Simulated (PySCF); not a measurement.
Molfile (atoms numbered from 1):
```
C3H5NO
     RDKit          3D

 10  9  0  0  0  0  0  0  0  0999 V2000
   -1.0657   -0.4333    0.0570 C   0  0  0  0  0  0  0  0  0  0  0  0
   -0.1992    0.8030   -0.0717 C   0  0  0  0  0  0  0  0  0  0  0  0
    1.1889    0.5033   -0.2802 N   0  0  0  0  0  0  0  0  0  0  0  0
    1.9782   -0.3616   -0.0407 C   0  0  0  0  0  0  0  0  0  0  0  0
    2.8329   -1.1399    0.1334 O   0  0  0  0  0  0  0  0  0  0  0  0
   -2.1103   -0.1472    0.1976 H   0  0  0  0  0  0  0  0  0  0  0  0
   -0.9973   -1.0503   -0.8410 H   0  0  0  0  0  0  0  0  0  0  0  0
   -0.7591   -1.0374    0.9137 H   0  0  0  0  0  0  0  0  0  0  0  0
   -0.5324    1.4158   -0.9123 H   0  0  0  0  0  0  0  0  0  0  0  0
   -0.2859    1.4269    0.8233 H   0  0  0  0  0  0  0  0  0  0  0  0
  1  2  1  0
  2  3  1  0
  3  4  2  0
  4  5  2  0
  1  6  1  0
  1  7  1  0
  1  8  1  0
  2  9  1  0
  2 10  1  0
M  END
```

Geometry: PBE0-D3(BJ)/def2-TZVP; GIAO absolute shieldings from PySCF 2.14.0 with density-fitted response routines, gas phase, non-relativistic, averaged over equivalent atoms.

At KT3/pcSseg-2 (250 basis functions, 34 s wall time on 1 thread of an Arm Neoverse V1, shared host):
```json
{"atoms": "C4", "σ (ppm)": "63.0"}
{"atoms": "C2", "σ (ppm)": "138.9"}
{"atoms": "C1", "σ (ppm)": "162.0"}
{"atoms": "N3", "σ (ppm)": "212.0"}
{"atoms": "O5", "σ (ppm)": "192.6"}
{"atoms": "H9/H10", "σ (ppm)": "28.29"}
{"atoms": "H6/H7/H8", "σ (ppm)": "30.27"}
```

Predict the values at wB97X-D/pcSseg-2 on the same geometry.

Results:


| atoms | σ at wB97X-D/pcSseg-2 | change |
| --- | --- | --- |
| C4 | 52.8 | -10.2 |
| C2 | 145.1 | +6.2 |
| C1 | 165.9 | +3.9 |
| N3 | 214.3 | +2.3 |
| O5 | 192.7 | +0.1 |
| H9/H10 | 28.50 | +0.21 |
| H6/H7/H8 | 30.31 | +0.04 |

The largest change is at C4 (central carbon of a heterocumulene). Cost: 250 basis functions, 30 s wall time on 1 thread of an Arm Neoverse V1, shared host. The order of the carbon signals is the same at both levels.
